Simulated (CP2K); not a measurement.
# C3H3FO (SMILES FC1=COC1): GFN2-xTB

Aim: the vertical ionisation energy of C3H3FO at GFN2-xTB, from 2 runs. 

The calculation is run with CP2K 2026.2.

### 1 The structure to begin with

C3H3FO: 8 atoms, total charge 0, spin state singlet. SMILES: `FC1=COC1`. The shape is that of a GFN2-xTB optimisation.

Bond lengths: F1–C2 1.333 Å, C2–C3 1.331 Å, C3–O4 1.389 Å, C2–C5 1.498 Å, O4–C5 1.443 Å, C3–H6 1.070 Å, C5–H7 1.089 Å, C5–H8 1.089 Å. Some angles: F1–C2–C3 137.5°, F1–C2–C5 133.1°, C3–C2–C5 89.4°, C2–C3–O4 95.1°, C3–O4–C5 89.5°, C2–C5–O4 86.0°, C2–C3–H6 141.3°, O4–C3–H6 123.6°, C2–C5–H7 117.1°, C2–C5–H8 117.1°.

### 2 Energy and forces at GFN2-xTB

The input, run.inp:

```
&GLOBAL
 PROJECT_NAME run
 RUN_TYPE ENERGY_FORCE
 PRINT_LEVEL MEDIUM
&END

&FORCE_EVAL
 METHOD QS
 &DFT
  # Quickstep
  &QS
   METHOD XTB
   EPS_DEFAULT 1.0E-10
   &XTB
    GFN_TYPE TBLITE
    &TBLITE
     METHOD GFN2
    &END
    CHECK_ATOMIC_CHARGES F
   &END
  &END
  # no periodic images
  &POISSON
   PERIODIC NONE
   POISSON_SOLVER ANALYTIC
  &END
  # SCF settings
  &SCF
   SCF_GUESS ATOMIC
   EPS_SCF 1.0E-06
   MAX_SCF 150
   ADDED_MOS 2
   &DIAGONALIZATION
    ALGORITHM STANDARD
   &END
   &MIXING
    METHOD DIRECT_P_MIXING
    ALPHA 0.4
   &END
   &SMEAR ON
    METHOD FERMI_DIRAC
    ELECTRONIC_TEMPERATURE [K] 300
   &END
  &END
  # extra output
  &PRINT
   &MOMENTS
    PERIODIC F
    REFERENCE COM
    MAX_MOMENT 1
   &END
   &MO ON
    ENERGIES T
    OCCUPATION_NUMBERS T
    NDIGITS 6
    &EACH
     QS_SCF 0
    &END
    ADD_LAST NUMERIC
   &END
   &HIRSHFELD OFF
   &END
  &END
 &END
 &SUBSYS
  &CELL
   ABC 14 15.2 15
   PERIODIC NONE
  &END
  &COORD
   F     -0.144160    -0.941750     1.866060
   C     -0.008960    -0.233800     0.744730
   C      0.382250     0.990750     0.398160
   O      0.184910     0.802630    -0.963330
   C     -0.257990    -0.545610    -0.699450
   H      0.741550     1.904140     0.824240
   H      0.394990    -1.281170    -1.167300
   H     -1.292590    -0.695190    -1.003120
  &END
  &TOPOLOGY
   &CENTER_COORDINATES
   &END
  &END
 &END
 &PRINT
  &FORCES ON
  &END
 &END
&END
```

Run with:

```
OMP_NUM_THREADS=1 cp2k.psmp -i run.inp -o run.out
```

The log of the run:

```text
CP2K| version string:                                       CP2K version 2026.2
[...]
 GLOBAL| Method name                                                        CP2K
[...]
 GLOBAL| Run type                                                   ENERGY_FORCE
[...]
                             - Atoms:                                          8
[...]
                             - Spherical basis functions:                     23
[...]
 Number of electrons:                                                         28
[...]
  *** SCF run converged in    13 steps ***
[...]
  Fermi energy:                                                -0.26129386718552
[...]
 TB_DIPOLE| Moment [Debye]         -0.14327985      -0.21159080      -0.69753816
 TB_DIPOLE| Derivative [a.u.]       0.00000000       0.00000000       0.00000000
[...]
 ENERGY| Total FORCE_EVAL ( QS ) energy [hartree]            -16.676716973735751
 FORCES| Atomic forces [hartree/bohr]
 FORCES|   Atom     x               y               z               |f|
 FORCES|      1 -2.49556125E-05  1.60262953E-04 -2.88058128E-04   3.30582035E-04
 FORCES|      2 -1.50758057E-05 -2.09998176E-04  4.75595459E-04   5.20113021E-04
 FORCES|      3  1.54337143E-04  1.55160494E-04 -8.93738533E-05   2.36394624E-04
 FORCES|      4 -1.42545549E-04 -3.83881060E-05 -7.39426797E-05   1.65107238E-04
 FORCES|      5  3.23341820E-04 -1.46911909E-04 -1.53878675E-04   3.87055149E-04
 FORCES|      6 -3.02381254E-05 -3.56083409E-05  8.56665617E-05   9.75759087E-05
 FORCES|      7 -3.19970344E-05  8.36665529E-05  7.40965835E-05   1.16250617E-04
 FORCES|      8 -2.32866836E-04  3.18165317E-05 -3.01052681E-05   2.36950590E-04
 FORCES| Sum     1.00153176E-16  1.57812402E-16 -1.24933972E-16
 FORCES| Total atomic force                                       2.24819728E-16
[...]
```

Wall time 1 s (1 thread of Intel Xeon Platinum 8488C (Sapphire Rapids), shared host); peak memory 0.18 GiB.

### 3 The doublet cation, same level

The input, mol.inp:

```
&GLOBAL
   PROJECT mol
   RUN_TYPE ENERGY_FORCE
   PRINT_LEVEL MEDIUM
&END GLOBAL

&FORCE_EVAL
   METHOD QUICKSTEP
   &DFT
      CHARGE 1
      MULTIPLICITY 2
      UKS T
      &QS
         METHOD XTB
         EPS_DEFAULT 1.0E-10
         &XTB
            GFN_TYPE TBLITE
            &TBLITE
               METHOD GFN2
            &END TBLITE
            CHECK_ATOMIC_CHARGES F
         &END XTB
      &END QS
      &POISSON
         PERIODIC NONE
         POISSON_SOLVER ANALYTIC
      &END POISSON
      &SCF
         SCF_GUESS ATOMIC
         EPS_SCF 1.0E-06
         MAX_SCF 150
         ADDED_MOS 8
         &DIAGONALIZATION
            ALGORITHM STANDARD
         &END DIAGONALIZATION
         &MIXING
            METHOD DIRECT_P_MIXING
            ALPHA 0.4
         &END MIXING
      &END SCF
      &PRINT
         &MOMENTS
            PERIODIC F
            REFERENCE COM
            MAX_MOMENT 1
         &END MOMENTS
         &MO ON
            ENERGIES T
            OCCUPATION_NUMBERS T
            NDIGITS 6
            &EACH
               QS_SCF 0
            &END EACH
            ADD_LAST NUMERIC
         &END MO
         &HIRSHFELD OFF
         &END HIRSHFELD
      &END PRINT
   &END DFT
   &SUBSYS
      &CELL
         ABC 14 15.2 15
         PERIODIC NONE
      &END CELL
      &COORD
         F     -0.144160    -0.941750     1.866060
         C     -0.008960    -0.233800     0.744730
         C      0.382250     0.990750     0.398160
         O      0.184910     0.802630    -0.963330
         C     -0.257990    -0.545610    -0.699450
         H      0.741550     1.904140     0.824240
         H      0.394990    -1.281170    -1.167300
         H     -1.292590    -0.695190    -1.003120
      &END COORD
      &TOPOLOGY
         &CENTER_COORDINATES
         &END CENTER_COORDINATES
      &END TOPOLOGY
   &END SUBSYS
   &PRINT
      &FORCES ON
      &END FORCES
   &END PRINT
&END FORCE_EVAL
```

Run with:

```
OMP_NUM_THREADS=1 cp2k.psmp mol.inp > mol.out
```

The log of the run:

```text
CP2K| version string:                                       CP2K version 2026.2
[...]
 GLOBAL| Method name                                                        CP2K
[...]
 GLOBAL| Run type                                                   ENERGY_FORCE
[...]
                             - Atoms:                                          8
[...]
                             - Spherical basis functions:                     23
[...]
 Number of electrons:                                                         14
[...]
  *** SCF run converged in    16 steps ***
[...]
  Fermi energy:                                                -0.69284107569367
[...]
 TB_DIPOLE| Moment [Debye]          0.00209970       0.39876000      -1.38878257
 TB_DIPOLE| Derivative [a.u.]       0.00000000       0.00000000       0.00000000
[...]
 ENERGY| Total FORCE_EVAL ( QS ) energy [hartree]            -16.131147738766387
 FORCES| Atomic forces [hartree/bohr]
 FORCES|   Atom     x               y               z               |f|
 FORCES|      1  5.44155789E-03  2.63231752E-02 -3.72088949E-02   4.59023089E-02
 FORCES|      2 -2.58553254E-02 -8.74717527E-02  4.57842575E-02   1.02058824E-01
 FORCES|      3  1.30809684E-02  5.74409491E-02 -7.14364803E-02   9.25945197E-02
 FORCES|      4  9.68458578E-03  1.03500851E-02  6.35684637E-02   6.51296019E-02
 FORCES|      5 -2.28043236E-03 -7.55669730E-03 -1.91982003E-04   7.89562556E-03
 FORCES|      6  3.01669766E-03  7.71945854E-03  3.71360439E-03   9.08192504E-03
 FORCES|      7  1.33331786E-03 -4.33904517E-03 -2.33062323E-03   5.10263208E-03
 FORCES|      8 -4.42136983E-03 -2.46617273E-03 -1.89834515E-03   5.40686909E-03
 FORCES| Sum    -1.47451495E-16  2.25514052E-17 -5.35595873E-17
 FORCES| Total atomic force                                       1.58490185E-16
[...]
```

Run time: 0.94 s. Hardware: 1 thread of Intel Xeon Platinum 8488C (Sapphire Rapids), shared host; peak memory 0.19 GiB.

### 4 What came out

At GFN2-xTB:

```
                                                 quantity         value
                             singlet C3H3FO: total energy  -16.67672 Eh
singlet C3H3FO: dipole moment (from atomic charges alone)        0.74 D
                              singlet C3H3FO: HOMO energy     -11.02 eV
                              singlet C3H3FO: LUMO energy      -6.21 eV
                            singlet C3H3FO: HOMO–LUMO gap       4.80 eV
                 singlet C3H3FO: largest force on an atom    0.027 eV/Å
                             doublet cation: total energy  -16.13115 Eh
       doublet cation: HOMO energy (highest over α and β)     -19.04 eV
        doublet cation: LUMO energy (lowest over α and β)     -18.66 eV
                 doublet cation: largest force on an atom    5.248 eV/Å
       vertical ionisation energy (to the doublet cation)     14.846 eV
```

In words: The vertical ionisation energy comes to 14.85 eV (1432 kJ/mol). xTB total energies overstate such differences by several eV unless an empirical shift is taken off; none is applied here. The dipole (singlet C3H3FO) comes from point charges on the atoms alone, without atomic dipoles, so it is partial.
